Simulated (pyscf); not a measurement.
## Routes from H₃C–AlH–CH₃ (SMILES [CH3][AlH][CH3])

Candidate steps break at most two bonds and form at most two. Each was searched with GFN2-xTB (tblite) first. Structures and frequencies: ωB97X-D3(BJ)/def2-SVP in PySCF. MP2 and CC: frozen core, UHF for open shells. ΔMP2 is the change of the MP2 total energy from the triple- to the quadruple-zeta basis. Energies: CCSD(T)/def2-TZVPP + ΔMP2(QZVPP), eV, from the reactant's lowest minimum found, singlet surface.

| products | type | ΔE‡ | ΔE | ΔG‡ 298 K | ΔG‡ 900 K | ν‡ (cm⁻¹) |
|---|---|---|---|---|---|---|
| CH₄ + H₃C–Al [singlet] | 1,1-elimination | 3.24 | +0.98 | 3.20 | 3.24 | 1477i |
| H₃C–CH₂–AlH₂ | concerted two-bond exchange | 3.84 | +0.64 | 3.69 | 3.77 | 492i |

Plain bond fissions and candidates not yet searched are not listed, and one of them may be faster. Each barrier is that of the saddle found; lower ones may exist. The CCSD(T) − MP2 part came from the unnamed code, without density fitting, on the same reference. The largest closed-shell T1 diagnostic is 0.034, which may signal static correlation.
